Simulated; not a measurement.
B₂Ge⁺, doublet: the ladder up to RCCSDTQ

Geometry: that of the B2Ge, singlet, kept fixed.

```csv
atom,x (Å),y (Å),z (Å)
B,0.0000,0.7526,1.4245
B,0.0000,-0.7526,1.4245
Ge,0.0000,0.0000,-0.4240
```

Basis cc-pVDZ. Correlated methods freeze the noble-gas cores and the filled d shells of p-block atoms, which leaves 9 electrons in 39 orbitals. Prefix R: restricted or restricted open-shell reference; prefix U: unrestricted. Active spaces: valence = (9e, 12o) chosen from the atoms' valence shells. No spin–orbit coupling is included, and no scalar relativity.

Full CI isn't at hand for all of this; RCCSDTQ serves as the reference, and is uncertain by about the last step of the cluster series. The frozen core follows each run's orbitals, which can shift R against U totals by a few meV for light atoms and by up to 0.1 eV past Ca.

For open shells CISD is restricted-active-space CI with the open shells as a complete middle space.

```
UHF ⟨S²⟩                            : 2.137
⟨S²⟩ of the determinant under UCCSD : 0.780
T1 diagnostic (RCCSD)               : 0.0669
largest doubles amplitude (RCCSD)   : 0.161
```

```
   level  E − E(RHF) (eV)
    RMP2          -6.1075
   RCCSD          -6.5856
RCCSD(T)          -7.2316
```

Problem. Estimate how far RCCSDTQ in cc-pVDZ lies from RCCSD(T). The table doesn't fix it; the size of (T) and the diagnostics are the guide.

Solution. RCCSDTQ in cc-pVDZ lies 1.87 kcal/mol below RCCSD(T), which is 13 % of the (T) step (-14.90 kcal/mol). T1 is raised, a doubles amplitude is large, but (T) still catches most of what CCSD lacks. The miss exceeds 1 kcal/mol.

The other levels:

| level | E − E(RCCSDTQ) (kcal/mol) | share of correlation (%) | wall time |
| --- | --- | --- | --- |
| CISD | 32.39 | 80.79 | 3.9 s |
| BCCD(T) | 1.95 | 98.85 | 22 s |
| RCCSDT | 1.49 | 99.11 | – |
| RCCSDT(Q) | -0.02 | 100.01 | 55 s |
| CASSCF (valence space) | 55.78 | 66.92 | – |
| NEVPT2 (valence space) | 11.89 | 92.95 | 6 s (H100) |
| MRCISD (valence space) | 2.62 | 98.44 | – |
| MRCISD+Q (valence space) | -0.17 | 100.10 | 12 s (H100) |

The correlation energy at RCCSDTQ, counted from RHF, is -7.313 eV. That run took 64 s on 2 threads of AMD EPYC 7R13 with a shared H100 80 GB, shared host.

Run but not shown, since their state or frozen core can't be matched to the reference's or they repeat it: UHF, UMP2, UCCSD, UCCSD(T), UCCSDT, UCCSDT(Q).

Times hold each run's SCF and search for its determinant on a shared host, so for small cases they say little of a method's own cost; rows without a card ran on 1 thread of AMD EPYC 7R13.

Natural occupations of CASSCF (valence space) about the gap: 1.976 1.914 1.891 1.815 0.991 0.149 0.079 0.066 0.060 0.025; effectively unpaired electrons, Σ n²(2−n)², 1.32.
